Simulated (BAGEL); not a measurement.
# C3H6O− (SMILES CC[CH][O-]): UHF/6-31G(d) (density fitting with qzvpp-jkfit, spherical functions)

What is the vertical ionisation energy of C3H6O− at UHF/6-31G* (density fitting with qzvpp-jkfit, spherical functions)? 

The calculation is run with BAGEL 1.2.2.

1 further run of the same task is left out (set aside as unsound or not needed). Runs told in other sessions of the task aren't counted.

## 1. The system as given

C3H6O− has 10 atoms, charge -1, and is taken as a doublet. As SMILES, `CC[CH][O-]`. Geometry: relaxed at GFN2-xTB. This is one conformer, not always the lowest.

Bond lengths: C1–C2 1.535 Å, C2–C3 1.516 Å, C3–O4 1.311 Å, C1–H5 1.095 Å, C1–H6 1.089 Å, C1–H7 1.091 Å, C2–H8 1.117 Å, C2–H9 1.095 Å, C3–H10 1.120 Å. Some angles: C1–C2–C3 112.0°, C2–C3–O4 121.2°, C1–C2–H8 106.8°, C1–C2–H9 109.4°, C3–C2–H8 113.5°, C3–C2–H9 108.3°, C2–C1–H5 111.9°, C2–C1–H6 110.3°, C2–C1–H7 109.9°, C2–C3–H10 112.5°.

## 2. A single-point energy at UHF/6-31G(d) (density fitting with qzvpp-jkfit, spherical functions)

Input file hf.json:

```json
{ "bagel": [

{
  "title": "molecule",
  "basis": "6-31gs.json",
  "df_basis": "qzvpp-jkfit",
  "angstrom": true,
  "geometry": [
    { "atom": "C", "xyz": [       0.363980,       1.135380,      -0.134950 ] },
    { "atom": "C", "xyz": [      -0.558420,      -0.079510,       0.038240 ] },
    { "atom": "C", "xyz": [       0.212960,      -1.384460,       0.017210 ] },
    { "atom": "O", "xyz": [      -0.310610,      -2.475020,      -0.489220 ] },
    { "atom": "H", "xyz": [      -0.192810,       2.078380,      -0.108260 ] },
    { "atom": "H", "xyz": [       0.895030,       1.073770,      -1.084140 ] },
    { "atom": "H", "xyz": [       1.105630,       1.154710,       0.664370 ] },
    { "atom": "H", "xyz": [      -1.132750,       0.083150,       0.982160 ] },
    { "atom": "H", "xyz": [      -1.289710,      -0.099700,      -0.776400 ] },
    { "atom": "H", "xyz": [       0.906690,      -1.486700,       0.890980 ] }
  ]
},

{ "title": "uhf", "charge": -1, "nopen": 1 },

{ "title": "print", "file": "orbitals.molden", "orbitals": true }

]}
```

The basis set 6-31G* is read from a file made from the Basis Set Exchange's data (not shown).

Started as:

```
BAGEL_NUM_THREADS=1 BAGEL hf.json > hf.out
```

Standard output:

```text
* using 1 threads per process

  ===============================================================
  ===============================================================

  *** Geometry ***

  { "atom" : "C", "xyz" : [      0.687823,      2.145557,     -0.255019 ] },
  { "atom" : "C", "xyz" : [     -1.055261,     -0.150252,      0.072263 ] },
  { "atom" : "C", "xyz" : [      0.402436,     -2.616250,      0.032522 ] },
  { "atom" : "O", "xyz" : [     -0.586968,     -4.677110,     -0.924492 ] },
  { "atom" : "H", "xyz" : [     -0.364358,      3.927569,     -0.204582 ] },
  { "atom" : "H", "xyz" : [      1.691362,      2.029131,     -2.048728 ] },
  { "atom" : "H", "xyz" : [      2.089338,      2.182086,      1.255477 ] },
  { "atom" : "H", "xyz" : [     -2.140587,      0.157131,      1.856013 ] },
  { "atom" : "H", "xyz" : [     -2.437199,     -0.188406,     -1.467183 ] },
  { "atom" : "H", "xyz" : [      1.713396,     -2.809456,      1.683708 ] },

  Number of auxiliary basis functions:      410

  Since a DF basis is specified, we compute 2- and 3-index integrals:
    o Being stored without compression. Storage requirement is 0.015 GB

  Number of basis functions:       68
  Number of electrons      :       32

    * METHOD: MOLECULE                             0.14

  *** Open-shell HF ***

  === Nuclear Repulsion ===
   113.7612362834

      * DIIS with orbital gradients will be used.

  === UHF iteration (6-31gs.json) ===
      0       -191.58728049          0.04859429           0.05
      1       -191.76511818          0.03013137           0.05
      2       -191.81680215          0.02102979           0.05
      3       -191.85892536          0.00190138           0.07
      4       -191.85968908          0.00072068           0.05
      5       -191.85998316          0.00035222           0.05
      6       -191.86011647          0.00021874           0.05
      7       -191.86017855          0.00012228           0.06
      8       -191.86019312          0.00005310           0.05
      9       -191.86019694          0.00002554           0.05
     10       -191.86019765          0.00000832           0.05
     11       -191.86019783          0.00000343           0.05
     12       -191.86019790          0.00000170           0.06
     13       -191.86019792          0.00000094           0.05
     14       -191.86019792          0.00000045           0.05
     15       -191.86019792          0.00000025           0.05
     16       -191.86019792          0.00000014           0.05
     17       -191.86019792          0.00000005           0.05
     18       -191.86019792          0.00000003           0.05
     19       -191.86019792          0.00000002           0.06
     20       -191.86019792          0.00000001           0.05
    * SCF iteration converged.

    * S^2 (UHF) is 0.7644

    * Permanent dipole moment:
           (   -0.100043,    -2.315738,    -0.368700) a.u.

    * METHOD: UHF                                  1.25

    * METHOD: PRINT                                0.01

  ===============================================================
```

Wall time 1.6 s (1 thread of Arm Neoverse V2, shared host); peak memory 0.083 GiB.

## 3. Singlet neutral C3H6O

Input file input.json:

```json
{ "bagel": [

{
  "title": "molecule",
  "basis": "6-31gs.json",
  "df_basis": "qzvpp-jkfit",
  "angstrom": true,
  "geometry": [
    { "atom": "C", "xyz": [    0.363980,    1.135380,   -0.134950 ] },
    { "atom": "C", "xyz": [   -0.558420,   -0.079510,    0.038240 ] },
    { "atom": "C", "xyz": [    0.212960,   -1.384460,    0.017210 ] },
    { "atom": "O", "xyz": [   -0.310610,   -2.475020,   -0.489220 ] },
    { "atom": "H", "xyz": [   -0.192810,    2.078380,   -0.108260 ] },
    { "atom": "H", "xyz": [    0.895030,    1.073770,   -1.084140 ] },
    { "atom": "H", "xyz": [    1.105630,    1.154710,    0.664370 ] },
    { "atom": "H", "xyz": [   -1.132750,    0.083150,    0.982160 ] },
    { "atom": "H", "xyz": [   -1.289710,   -0.099700,   -0.776400 ] },
    { "atom": "H", "xyz": [    0.906690,   -1.486700,    0.890980 ] }
  ]
},
{ "title": "hf" },
{ "title": "print", "file": "orbitals.molden", "orbitals": true }

]}
```

The basis set 6-31G* is read from a file made from the Basis Set Exchange's data (not shown).

Started as:

```
BAGEL_NUM_THREADS=1 BAGEL input.json > input.out
```

Standard output:

```text
* using 1 threads per process

  ===============================================================
  ===============================================================

  *** Geometry ***

  { "atom" : "C", "xyz" : [      0.687823,      2.145557,     -0.255019 ] },
  { "atom" : "C", "xyz" : [     -1.055261,     -0.150252,      0.072263 ] },
  { "atom" : "C", "xyz" : [      0.402436,     -2.616250,      0.032522 ] },
  { "atom" : "O", "xyz" : [     -0.586968,     -4.677110,     -0.924492 ] },
  { "atom" : "H", "xyz" : [     -0.364358,      3.927569,     -0.204582 ] },
  { "atom" : "H", "xyz" : [      1.691362,      2.029131,     -2.048728 ] },
  { "atom" : "H", "xyz" : [      2.089338,      2.182086,      1.255477 ] },
  { "atom" : "H", "xyz" : [     -2.140587,      0.157131,      1.856013 ] },
  { "atom" : "H", "xyz" : [     -2.437199,     -0.188406,     -1.467183 ] },
  { "atom" : "H", "xyz" : [      1.713396,     -2.809456,      1.683708 ] },

  Number of auxiliary basis functions:      410

  Since a DF basis is specified, we compute 2- and 3-index integrals:
    o Being stored without compression. Storage requirement is 0.015 GB

  Number of basis functions:       68
  Number of electrons      :       32

    * METHOD: MOLECULE                             0.13

  *** RHF ***

  === Nuclear Repulsion ===
   113.7612362834

      * DIIS with orbital gradients will be used.

  === RHF iteration (6-31gs.json) ===
      0       -191.67224559          0.02516392           0.03
      1       -191.75672034          0.02245179           0.03
      2       -191.90519278          0.00289965           0.03
      3       -191.90903886          0.00100521           0.03
      4       -191.90958179          0.00030843           0.03
      5       -191.90970633          0.00014445           0.03
      6       -191.90972760          0.00005822           0.03
      7       -191.90973135          0.00001856           0.03
      8       -191.90973166          0.00000555           0.03
      9       -191.90973170          0.00000302           0.03
     10       -191.90973171          0.00000204           0.03
     11       -191.90973172          0.00000088           0.03
     12       -191.90973172          0.00000031           0.03
     13       -191.90973172          0.00000012           0.03
     14       -191.90973172          0.00000005           0.03
     15       -191.90973172          0.00000002           0.03
     16       -191.90973172          0.00000001           0.03
     17       -191.90973172          0.00000001           0.03
    * SCF iteration converged.

    * Permanent dipole moment:
           (   -0.314375,    -1.252827,    -0.538180) a.u.

    * METHOD: HF                                   0.56

    * METHOD: PRINT                                0.01

  ===============================================================
```

It took 0.92 s on 1 thread of Arm Neoverse V2, shared host; peak memory 0.083 GiB.

## 4. What came out

At UHF/6-31G* (density fitting with qzvpp-jkfit, spherical functions):

| quantity | value |
| --- | --- |
| doublet C3H6O−: total energy | -191.86020 Eh |
| doublet C3H6O−: ⟨S²⟩ | 0.764 |
| singlet neutral C3H6O: total energy | -191.90973 Eh |
| singlet neutral C3H6O: dipole moment | 3.56 D |
| singlet neutral C3H6O: HOMO energy | -11.61 eV |
| singlet neutral C3H6O: LUMO energy | 2.76 eV |
| singlet neutral C3H6O: HOMO–LUMO gap | 14.37 eV |
| vertical detachment energy (to the singlet neutral) | -1.348 eV |

In words: The species is unbound against losing an electron at this level, by 1.35 eV (−130 kJ/mol); missing correlation or diffuse functions can give that sign where the real anion is bound.
